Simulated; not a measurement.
# Energy profile

The step: C₂H₄ClF (CC(F)Cl) → C₂H₃F (C=CF) + HCl; bonds formed: Cl1–H8; bonds broken: Cl1–C2, C5–H8 (atoms numbered as in the saddle structure below).

```tsv
atom	x (Å)	y (Å)	z (Å)
Cl1	-0.0279	-1.9670	1.1338
C2	-0.1426	-0.1527	-0.7459
H3	0.5606	-0.8021	-1.2542
F4	-1.3567	-0.2678	-1.1604
C5	0.1835	0.7761	0.2389
H6	-0.5802	1.4995	0.5018
H7	1.2181	1.1024	0.2520
H8	0.1452	-0.1884	1.0340
```

Electronic energies by CCSD(T) at an estimated basis limit (MP2 extrapolated from triple and quadruple zeta, plus CCSD(T) − MP2 in triple zeta), on PBE0-D4/def2-TZVP structures; C2H4ClF, singlet; no counterpoise correction. Program: an electronic-structure code. Basis: def2-TZVPP and def2-QZVPP. Cores are frozen in the correlated methods. Extrapolation: Hartree–Fock as exp(−7.88 √X), correlation as X^−2.97.

Problem. Give the profile in eV, counted from the start structure. (To be estimated.)

Solution. The calculation gives:
```csv
point,eV
start structure,0.000
saddle,2.636
end structure,0.878
"separated: HCl (Cl1, H8; singlet) + C2H3F (linked as [CH2][CH][F]; C2, H3, F4, C5, H6, H7; singlet)",0.971
```

The T1 diagnostic stays at or below 0.023.

For scale, one of the runs: CCSD(T)/def2-TZVPP, 191 basis functions, launched by `dft run in.yaml --threads 2 --pin off --events-out ev --progress --plain --max-ram 4352MiB`. Time: 2.1 min of wall clock on 2 CPU threads of an Arm Neoverse N1; the host was shared. Peak host memory: 2.2 GiB.
